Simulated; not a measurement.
System: rock-salt SrTe. Method: PBE (plane waves, PAW).

Numerical settings: plane-wave cutoff 520 eV, 10×10×10 k mesh, perturbation theory, scalar-relativistic PAW data made under PBE.

Cell (relaxed at this level):

```cif
data_SrTe
_chemical_formula_sum 'Sr1 Te1'
_space_group_name_H-M_alt 'P 1'
_space_group_IT_number 1
_cell_length_a 4.75073
_cell_length_b 4.75073
_cell_length_c 4.75073
_cell_angle_alpha 60.000
_cell_angle_beta 60.000
_cell_angle_gamma 60.000
loop_
_space_group_symop_operation_xyz
  'x, y, z'
loop_
_atom_site_label
_atom_site_type_symbol
_atom_site_fract_x
_atom_site_fract_y
_atom_site_fract_z
_atom_site_occupancy
Sr1 Sr 0.00000 0.00000 0.00000 1
Te1 Te 0.50000 0.50000 0.50000 1
```

Predict the TO(Γ) frequency and zone-centre LO phonon frequency.


- TO(Γ) frequency: 111 cm⁻¹
- zone-centre LO phonon frequency: 157 cm⁻¹

Spin–orbit coupling is not included.
